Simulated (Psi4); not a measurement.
# HNO3 (SMILES O=NOO) at PBE/6-311+G(d,p)


Program for the calculation: Psi4 1.11.

5 further runs of the same task are left out: 4 that didn't finish, 1 set aside as unsound or not needed.

### Step 1. The system as given

HNO3 has 5 atoms, charge 0, and is taken as a singlet. SMILES: `O=NOO`. The coordinates come from a PBE0-D4/def2-TZVP relaxation. This is one conformer, not always the lowest.

Bond lengths: O1–N2 1.180 Å, N2–O3 1.353 Å, O3–O4 1.401 Å, O4–H5 0.984 Å. Angles: O1–N2–O3 114.6°, N2–O3–O4 114.1°, O3–O4–H5 101.0°.

### Step 2. Energy and gradient at PBE/6-311+G(d,p)

calc.inp reads:

```
memory 2.2 GB

molecule mol {
  O      0.136350    -0.835310     0.979060
  N     -0.871770    -0.628300     0.400790
  O     -0.775090     0.288530    -0.589000
  O      0.508600     0.826880    -0.747550
  H      1.001920     0.348200    -0.043280
  units angstrom
  symmetry c1
  no_reorient
  no_com
}

set basis 6-311+G**
set reference rks
set puream true
set e_convergence 1e-09
set d_convergence 1e-08
set scf_type pk
set dft_radial_points 99
set dft_spherical_points 590

e_tot, wfn = gradient("pbe", return_wfn=True)
oeprop(wfn, "DIPOLE", "MULLIKEN_CHARGES", "LOWDIN_CHARGES")
print_variables()
```

Command:

```console
$ psi4 -n 1 calc.inp calc.out
```

calc.out:

```text
[...]
  Running in c1 symmetry.
[...]
  Nuclear repulsion =  124.505206358298807
[...]
  Multiplicity = 1
[...]
  Nalpha       = 16
  Nbeta        = 16
[...]
    Number of basis functions: 94
[...]
   @RKS iter   1:  -280.52025472093044   -9.90070e-02   7.07607e-03 DIIS/ADIIS
[...]
   @RKS iter  13:  -280.66697122452769   -6.25278e-13   6.81182e-10 DIIS
[...]
    Orbital Energies [Eh]
    ---------------------
    Doubly Occupied:
       1A    -18.911545     2A    -18.850918     3A    -18.848471
       4A    -14.171250     5A     -1.205261     6A     -1.089425
       7A     -0.915240     8A     -0.662703     9A     -0.566062
      10A     -0.508653    11A     -0.502383    12A     -0.402612
      13A     -0.399478    14A     -0.397883    15A     -0.282886
      16A     -0.279956
[...]
  @RKS Final Energy:  -280.66697122452769
   => Energetics <=
    Nuclear Repulsion Energy =            124.5052063582988069
    One-Electron Energy =                -631.0597057918936343
    Two-Electron Energy =                 258.5092466103750439
    DFT Exchange-Correlation Energy =     -32.6217184013078736
    Empirical Dispersion Energy =           0.0000000000000000
    VV10 Nonlocal Energy =                  0.0000000000000000
    Total Energy =                       -280.6669712245276855
[...]
  -Total Gradient:
     Atom            X                  Y                   Z
    ------   -----------------  -----------------  -----------------
       1       -0.032534373159     0.008944483739    -0.021191186776
       2        0.037214112453     0.012164382958    -0.000752284937
       3        0.017720121241    -0.008695577672     0.015806501824
       4       -0.015079758485    -0.018185301167     0.015099044680
       5       -0.007320553742     0.005769570199    -0.008959504506
[...]
 Multipole Moments:
 ------------------------------------------------------------------------------------
     Multipole            Electronic (a.u.)      Nuclear  (a.u.)        Total (a.u.)
 ------------------------------------------------------------------------------------
 L = 1.  Multiply by 2.5417464519 to convert [e a0] to [Debye]
 Dipole X            :         11.9311377          -11.6059231            0.3252146
 Dipole Y            :          3.3831365           -3.4187035           -0.0355671
 Dipole Z            :          0.3364006           -0.1845696            0.1518310
 Magnitude           :                                                    0.3606691
[...]
  Mulliken Charges: (a.u.)
   Center  Symbol    Alpha    Beta     Spin     Total
       1     O     4.03951  4.03951  0.00000 -0.07902
       2     N     3.61693  3.61693  0.00000 -0.23385
       3     O     3.88565  3.88565  0.00000  0.22870
       4     O     4.08519  4.08519  0.00000 -0.17038
       5     H     0.37273  0.37273  0.00000  0.25454
   Total alpha = 16.00000, Total beta = 16.00000, Total charge =  0.00000
  Lowdin Charges: (a.u.)
   Center  Symbol    Alpha    Beta     Spin     Total
       1     O     4.06901  4.06901  0.00000 -0.13802
[...]
```

Wall time 23 s (1 thread of Intel Xeon Platinum 8259CL at 2.50GHz (Skylake/Cascade Lake), shared host); peak memory 1 GiB.

### Step 3. The doublet cation, same level

hno3.xyz reads:

```xyz
5
HNO3
O      0.136350    -0.835310     0.979060
N     -0.871770    -0.628300     0.400790
O     -0.775090     0.288530    -0.589000
O      0.508600     0.826880    -0.747550
H      1.001920     0.348200    -0.043280
```

job.py reads:

```python
import psi4

psi4.set_memory(2200000000)
psi4.set_num_threads(1)
psi4.set_output_file('run.log', False)

with open('hno3.xyz') as f:
    atoms = ''.join(f.readlines()[2:])
molecule = psi4.geometry('1 2\n' + atoms + 'symmetry c1')

psi4.set_options({
    'basis': '6-311+G**',
    'reference': 'uks',
    'puream': True,
    'e_convergence': 1e-09,
    'd_convergence': 1e-08,
    'scf_type': 'pk',
    'dft_radial_points': 99,
    'dft_spherical_points': 590,
    'maxiter': 100,
})

e, wfn = psi4.gradient('pbe', return_wfn=True)
psi4.oeprop(wfn, 'QUADRUPOLE', 'MULLIKEN_CHARGES', 'LOWDIN_CHARGES')
print('gradient / Eh bohr^-1')
print(e.np.round(6))
print(f'energy = {wfn.energy():.10f} Eh')
for k, v in sorted(psi4.core.scalar_variables().items()):
    print(f'{k:45s} {v:18.10f}')
```

Command:

```console
$ python job.py
```

run.log:

```text
[...]
  Running in c1 symmetry.
[...]
  Nuclear repulsion =  124.505206358298807
[...]
  Multiplicity = 2
[...]
  Nalpha       = 16
  Nbeta        = 15
[...]
    Number of basis functions: 94
[...]
   @UKS iter   1:  -280.12946600127731    2.91782e-01   5.84265e-03 DIIS/ADIIS
[...]
   @UKS iter  37:  -280.23710718912400   -2.21689e-12   6.03323e-09 DIIS
[...]
   @S^2 Observed:                7.599048445E-01
[...]
    Orbital Energies [Eh]
    ---------------------
    Alpha Occupied:
       1A    -19.254299     2A    -19.211951     3A    -19.194707
       4A    -14.501284     5A     -1.535810     6A     -1.422262
       7A     -1.250585     8A     -0.985926     9A     -0.882626
      10A     -0.829299    11A     -0.816242    12A     -0.732542
      13A     -0.721654    14A     -0.712739    15A     -0.623843
      16A     -0.603150
    Alpha Virtual:
      17A     -0.456294    18A     -0.389965    19A     -0.236188
      20A     -0.218603    21A     -0.146718    22A     -0.120296
      23A     -0.106719    24A     -0.080052    25A     -0.047644
[...]
  @UKS Final Energy:  -280.23710718912400
   => Energetics <=
    Nuclear Repulsion Energy =            124.5052063582988069
    One-Electron Energy =                -620.7158644873238700
    Two-Electron Energy =                 248.1912137028950269
    DFT Exchange-Correlation Energy =     -32.2176627629939532
    Empirical Dispersion Energy =           0.0000000000000000
    VV10 Nonlocal Energy =                  0.0000000000000000
    Total Energy =                       -280.2371071891240035
[...]
  -Total Gradient:
     Atom            X                  Y                   Z
    ------   -----------------  -----------------  -----------------
       1        0.018665629232     0.004909835823    -0.011386984018
       2       -0.015336829980     0.043087521602    -0.026316208270
       3        0.002969500613    -0.047570438483     0.025730940236
       4        0.015548850715    -0.001215996694     0.027849955521
       5       -0.021848145241     0.000786438879    -0.015875195720
[...]
 Multipole Moments:
 ------------------------------------------------------------------------------------
     Multipole            Electronic (a.u.)      Nuclear  (a.u.)        Total (a.u.)
 ------------------------------------------------------------------------------------
 L = 1.  Multiply by 2.5417464519 to convert [e a0] to [Debye]
 Dipole X            :         -0.6461747            1.1412181            0.4950433
 Dipole Y            :         -0.3560491            0.3893579            0.0333088
 Dipole Z            :          0.2263599           -0.0412057            0.1851542
 Magnitude           :                                                    0.5295842
 L = 2.  Multiply by 1.3450342976 to convert [e a0^2] to [Debye ang]
 Quadrupole XX       :        -55.2966313           43.4978436          -11.7987877
 Quadrupole XY       :        -15.2665124           16.0834942            0.8169817
[...]
  Mulliken Charges: (a.u.)
   Center  Symbol    Alpha    Beta     Spin     Total
       1     O     4.03662  3.76232  0.27430  0.20107
       2     N     3.55508  3.46443  0.09065 -0.01951
       3     O     3.92700  3.70741  0.21958  0.36559
       4     O     4.13480  3.71914  0.41565  0.14606
       5     H     0.34651  0.34670 -0.00019  0.30679
   Total alpha = 16.00000, Total beta = 15.00000, Total charge =  1.00000
  Lowdin Charges: (a.u.)
   Center  Symbol    Alpha    Beta     Spin     Total
       1     O     4.06504  3.80487  0.26017  0.13009
[...]
```

Standard output:

```text
gradient / Eh bohr^-1
[[ 0.018666  0.00491  -0.011387]
 [-0.015337  0.043088 -0.026316]
 [ 0.00297  -0.04757   0.025731]
 [ 0.015549 -0.001216  0.02785 ]
 [-0.021848  0.000786 -0.015875]]
energy = -280.2371071891 Eh
CURRENT ENERGY                                   -280.2371071891
CURRENT REFERENCE ENERGY                         -280.2371071891
DD SOLVATION ENERGY                                 0.0000000000
DFT FUNCTIONAL TOTAL ENERGY                      -280.2371071891
DFT TOTAL ENERGY                                 -280.2371071891
DFT VV10 ENERGY                                     0.0000000000
DFT XC ENERGY                                     -32.2176627630
GRID ELECTRONS ALPHA                               15.9999999719
GRID ELECTRONS BETA                                15.0000000062
GRID ELECTRONS TOTAL                               30.9999999781
NUCLEAR REPULSION ENERGY                          124.5052063583
ONE-ELECTRON ENERGY                              -620.7158644873
PCM POLARIZATION ENERGY                             0.0000000000
PE ENERGY                                           0.0000000000
SCF ITERATION ENERGY                             -280.2371071891
SCF ITERATIONS                                     37.0000000000
SCF TOTAL ENERGY                                 -280.2371071891
TWO-ELECTRON ENERGY                               248.1912137029
XC GRID RADIAL POINTS                              99.0000000000
XC GRID SPHERICAL POINTS                          590.0000000000
XC GRID TOTAL POINTS                           283274.0000000000
```

Wall time 61 s (1 thread of Intel Xeon Platinum 8259CL at 2.50GHz (Skylake/Cascade Lake), shared host); peak memory 1 GiB.

### Step 4. Results

Level: PBE/6-311+G**.

| quantity | value |
| --- | --- |
| singlet HNO3: total energy | -280.66697 Eh |
| singlet HNO3: dipole moment | 0.92 D |
| singlet HNO3: HOMO energy | -7.62 eV |
| singlet HNO3: LUMO energy | -3.81 eV |
| singlet HNO3: HOMO–LUMO gap | 3.81 eV |
| singlet HNO3: largest force on an atom | 2.049 eV/Å |
| doublet cation: total energy | -280.23711 Eh |
| doublet cation: HOMO energy (highest over α and β) | -15.95 eV |
| doublet cation: LUMO energy (lowest over α and β) | -15.81 eV |
| doublet cation: ⟨S²⟩ | 0.760 |
| doublet cation: largest force on an atom | 2.785 eV/Å |
| vertical ionisation energy (to the doublet cation) | 11.697 eV |

**Reading.** Removing an electron at fixed nuclei costs 11.70 eV (1129 kJ/mol). The largest force (singlet HNO3) is 2.05 eV/Å: the shape isn't a stationary point for this species at this level. The negative HOMO energy of the first species, 7.62 eV, lies 4.08 eV below that difference. Mulliken charges (singlet HNO3) run from -0.23 on N2 to +0.25 on H5; in a basis this large or diffuse they mean little.
